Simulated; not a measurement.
Geometry optimisation, UKS PBE0/def2-SVP.

Input:

```yaml
crystal:
  periodic: [false, false, false]
  atoms:
    - { symbol: B, position_ang: [0.0, 0.0, 0.0] }
    - { symbol: H, position_ang: [0.0, 0.0, 1.44] }
    - { symbol: C, position_ang: [1.3856, 0.0, -0.8] }
    - { symbol: H, position_ang: [1.7152, -1.0462, -0.9702] }
    - { symbol: H, position_ang: [1.2491, 0.508, -1.7774] }
    - { symbol: H, position_ang: [2.1552, 0.5381, -0.2082] }
    - { symbol: H, position_ang: [-1.0305, 0.0, -0.595] }
    - { symbol: F, position_ang: [0.0, 0.0, 2.66] }
magnetization:
  spin_polarized: true
  initial_magnetization: 1
basis:
  gaussian: { orbitals: def2-SVP }
hamiltonian:
  xc: pbe0
relax:
  f_tol: 0.15
  max_steps: 25
  restrain:
    - { distance: [1, 7], at: 2.12, k: 30.0 }
    - { distance: [0, 1], at: 1.19, k: 30.0 }
output:
  orbitals: {}
```

Run as:

```bash
$ dft run input.yaml --threads 2 --pin off --max-ram 3072MiB --backend cpu --events-out ev --progress --plain --runs-dir out
```

**Question.** Where does it end, and by what steps?

**Answer.** The run ended unconverged. The restraints hold the end off the free minimum; the threshold counts their pulls, which the force column leaves out. Restrained pairs: H2–F8 (1.22 → 2.11 Å), B1–H2 (1.44 → 1.22 Å). After 24 steps the energy has fallen by 2.462 eV (the restraints' own energy left out); F8 moved furthest, 1.42 Å.

| step | energy less start (eV) | largest force component (eV/Å) | accepted |
| --- | --- | --- | --- |
| 0 | 0.0000 | 2.092 | yes |
| 1 | 0.3658 | 0.907 | yes |
| 2 | 0.6768 | 2.604 | yes |
| 3 | 0.6530 | 0.789 | yes |
| 4 | 0.6496 | 0.756 | yes |
| 5 | 0.6399 | 0.763 | yes |
| 6 | 0.6344 | 0.758 | yes |
| 7 | 0.6251 | 0.731 | yes |
| 8 | 0.6144 | 0.801 | yes |
| 9 | 0.6095 | 0.444 | no |
| 10 | 0.6012 | 0.809 | yes |
| 11 | 0.5911 | 0.730 | yes |
| 12 | 0.5822 | 0.561 | yes |
| 13 | 0.5560 | 0.732 | yes |
| 14 | 0.5351 | 0.811 | yes |
| 15 | 0.4935 | 0.651 | yes |
| 16 | 0.4128 | 0.686 | yes |
| 17 | 0.2652 | 1.095 | yes |
| 18 | -0.1141 | 2.289 | yes |
| 19 | -1.4929 | 3.168 | yes |
| 20 | -2.0175 | 2.409 | yes |
| 21 | -2.2988 | 1.191 | yes |
| 22 | -2.4678 | 0.864 | yes |
| 23 | -2.4329 | 0.953 | yes |
| 24 | -2.4621 | 1.151 | yes |

```xyz
8
Properties=species:S:1:pos:R:3
B 0.181 0.055 0.449
H -0.423 -0.987 0.669
C 1.412 0.042 -0.516
H 1.477 -0.891 -1.096
H 1.371 0.874 -1.241
H 2.353 0.164 0.047
H -1.011 -0.118 -0.098
F 0.115 0.861 1.536
```

The run took 26 s on 2 threads of Intel(R) Xeon(R) 6975P-C (Granite Rapids), on a shared host, peak memory 0.16 GiB.
